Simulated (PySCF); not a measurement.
Species: 1-chloro-1-cyclopentene, C5H7Cl.
Cartesian coordinates in Å at the GFN2-xTB level; atoms count from 1:
```
atom  x, y, z in Å
Cl1    2.380    1.761   -0.484
C2     0.955    0.844   -0.204
C3    -0.235    1.319    0.125
C4    -1.238    0.210    0.249
C5    -0.381   -1.070    0.219
C6     0.978   -0.648   -0.364
H7    -0.497    2.351    0.266
H8    -1.935    0.247   -0.592
H9    -1.823    0.294    1.165
H10   -0.850   -1.858   -0.367
H11   -0.244   -1.442    1.234
H12    1.066   -0.905   -1.423
H13    1.819   -1.102    0.160
```

Method: B3LYP/def2-SVPD in PySCF (dipole) on a GFN2-xTB geometry, gas phase.

Masses are those of the commonest isotopes; rigid-rotor values at the optimised geometry. The values belong to one conformer with, in the numbering `[Cl:1][C:2]1=[CH:3][CH2:4][CH2:5][CH2:6]1`, C2–C3–C4–C5 11°, C3–C4–C5–C6 -18°, C4–C5–C6–C2 17°, Cl1–C2–C6–C5 170°.

Problem. Give the principal moments of inertia and the rotational constants in MHz.

Solution. Ia = 69.38, Ib = 265.78, Ic = 324.47 u·Å²; 505379 MHz·u·Å²/I gives A = 7284, B = 1902, C = 1558 MHz.

Problem. Classify the top.

Solution. An asymmetric top; Ray's κ = -0.880.

Problem. Is it planar, by Δ = Ic − Ia − Ib?

Solution. Not planar: Δ = Ic − Ia − Ib = -10.69 u·Å². For a rigid frame Δ = −2 Σ m c², so Σ m c² = 5.35 u·Å² lies off the ab plane: 4.86 from hydrogen and 0.49 from heavier atoms. The atom farthest from that plane is 1.17 Å away.

Problem. Give the other two planar moments, Paa and Pbb, and the rms extents of the mass along the axes.

Solution. Paa = Σ m a² = (Ib + Ic − Ia)/2 = 260.43 and Pbb = Σ m b² = (Ia + Ic − Ib)/2 = 64.04 u·Å². With the mass M = 102.02 u, the rms extents √(P/M) along a, b and c are 1.60, 0.79, 0.23 Å.

Problem. List the rotational levels J(Ka,Kc) to J = 2 (MHz).

Solution. Above 0(0,0):
J = 1: 1(0,1) 3459, 1(1,1) 8841, 1(1,0) 9185
J = 2: 2(0,2) 10361, 2(1,2) 15416, 2(1,1) 16448, 2(2,1) 32595, 2(2,0) 32611
Those of J = 1 are B + C, A + C and A + B.

Problem. Predict some low-J microwave lines.

Solution. The dipole components are |μa| = 1.91 D, |μb| = 0.06 D, |μc| = 0.08 D. The squared components, which scale the intensities, stand as 1.00 : 0.00 : 0.00 (a : b : c). Some lines, for components of 0.1 D or more:

```
type  branch         J(Ka,Kc)   MHz  lower level (cm⁻¹)
   a       Q  1(1,0) ← 1(1,1)   344               0.295
   a       Q  2(1,1) ← 2(1,2)  1032               0.514
   a       R  1(0,1) ← 0(0,0)  3459               0.000
   a       R  2(1,2) ← 1(1,1)  6574               0.295
   a       R  2(0,2) ← 1(0,1)  6902               0.115
   a       R  2(1,1) ← 1(1,0)  7262               0.306
```

Not checked by GFN2-xTB frequencies. Constants of a rigid frame at the computed geometry: no zero-point averaging, no centrifugal distortion. Quadrupole hyperfine structure (35Cl) is left out.

The run took 37 s of wall time on one thread of an Arm Neoverse N1, no GPU, shared host. This is the B3LYP/def2-SVPD job that gave the dipole, with the excitations it also computed.
